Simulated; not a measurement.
Results of LDA (plane waves, PAW) for cubic perovskite KNbO3 (cubic high-temperature phase).

Run with plane-wave cutoff 520 eV, 8×8×8 k mesh, Fermi–Dirac smearing 0.01 eV, no spin polarisation, scalar-relativistic PAW data made under PBE.

The cell is scaled about its equilibrium volume:

```json
[
 {"V (Å³/atom)": "11.618", "P (GPa)": "14.57", "direct gap at Γ (eV)": "2.266", "smallest gap on the k mesh (eV)": "1.663"},
 {"V (Å³/atom)": "11.865", "P (GPa)": "9.18", "direct gap at Γ (eV)": "2.247", "smallest gap on the k mesh (eV)": "1.625"},
 {"V (Å³/atom)": "12.112", "P (GPa)": "4.34", "direct gap at Γ (eV)": "2.223", "smallest gap on the k mesh (eV)": "1.588"},
 {"V (Å³/atom)": "12.359", "P (GPa)": "0.00", "direct gap at Γ (eV)": "2.197", "smallest gap on the k mesh (eV)": "1.551"},
 {"V (Å³/atom)": "12.606", "P (GPa)": "-3.88", "direct gap at Γ (eV)": "2.168", "smallest gap on the k mesh (eV)": "1.514"},
 {"V (Å³/atom)": "12.854", "P (GPa)": "-7.37", "direct gap at Γ (eV)": "2.138", "smallest gap on the k mesh (eV)": "1.478"},
 {"V (Å³/atom)": "13.101", "P (GPa)": "-10.49", "direct gap at Γ (eV)": "2.105", "smallest gap on the k mesh (eV)": "1.442"}
]
```

The fundamental gap (1.55 eV at the equilibrium volume, with added k points) lies elsewhere than Γ–Γ.

Note: the relaxation could not lower the start's symmetry, so the cell can be a saddle point above a distorted one.

Spin–orbit coupling is not included.

The program is a code for electronic structure.
